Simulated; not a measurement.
Input (CCSD(T,full)/cc-pwCVTZ):
A basis named .json is the Basis Set Exchange file of that set.

Input:
```yaml
crystal:
  periodic: [false, false, false]
  atoms:
    - {symbol: C, position_ang: [0.01271391, 0.96429296, 0.09450453]}
    - {symbol: C, position_ang: [0.74968012, -0.36903942, 0.02506042]}
    - {symbol: C, position_ang: [-0.75912986, -0.34917026, 0.02530572]}
    - {symbol: H, position_ang: [0.01871361, 1.43221813, -0.90372881]}
    - {symbol: H, position_ang: [1.21151338, -0.75423325, -0.89420606]}
    - {symbol: H, position_ang: [1.27979107, -0.73318520, 0.91105030]}
    - {symbol: H, position_ang: [-1.29835796, -0.69923418, 0.91146945]}
    - {symbol: H, position_ang: [-1.23124509, -0.72206515, -0.89380892]}
basis:
  gaussian:
    orbitals: cc-pwCVTZ.json
total_charge: -1
magnetization: {spin_polarized: false}
correlation: {method: ccsd_t, frozen_orbitals: {C: 0, H: 0}}
```

Output:

```
Functional definition: HF
integrals: 0.81 GiB planned
1143 factors; integrals over basis functions are off by at most 1.1e-3 eV
mean field: 0.64 GiB planned
mean field evaluation 1: about -3166.0020 eV, gradient 2.2e1 eV
mean field evaluation 2: about -3166.0011 eV, gradient 2.2e1 eV
mean field evaluation 4: about -3167.5817 eV, gradient 3.5e0 eV
mean field evaluation 8: about -3167.6236 eV, gradient 1.1e-3 eV
mean field evaluation 16: about -3167.6204 eV, gradient 5.0e-1 eV
mean field -3167.62356485 eV, -116.4080189160 hartree, gradient 6.7e-6 eV, S^2 0.000000; 0 other end points of the search recorded, 0 dependent functions left out
reference -3167.62356485 eV, -116.4080189160 hartree; 12, 12 occupied and 187, 187 virtual orbitals, 1143 factors
second order -18.34133049 eV of doubles, -0.00000000 eV of singles
coupled cluster: 1.81 GiB planned
cycle   1  -18.69087947 eV  change   -3.5e-1 eV  update   7.9e-2
cycle   2  -19.09354352 eV  change   -4.0e-1 eV  update   2.1e-2
cycle   3  -19.15157410 eV  change   -5.8e-2 eV  update   9.6e-3
cycle   4  -19.14773526 eV  change    3.8e-3 eV  update   2.6e-3
cycle   5  -19.14817982 eV  change   -4.4e-4 eV  update   1.8e-3
cycle   6  -19.14868745 eV  change   -5.1e-4 eV  update   8.0e-4
cycle   7  -19.14836705 eV  change    3.2e-4 eV  update   3.4e-4
cycle   8  -19.14829102 eV  change    7.6e-5 eV  update   1.2e-4
cycle   9  -19.14830454 eV  change   -1.4e-5 eV  update   4.0e-5
cycle  10  -19.14829411 eV  change    1.0e-5 eV  update   1.8e-5
perturbative correction -0.72929320 eV, -0.0268010309 hartree
Total energy: -3187.50115217 eV, -117.1385067763 hartree
```
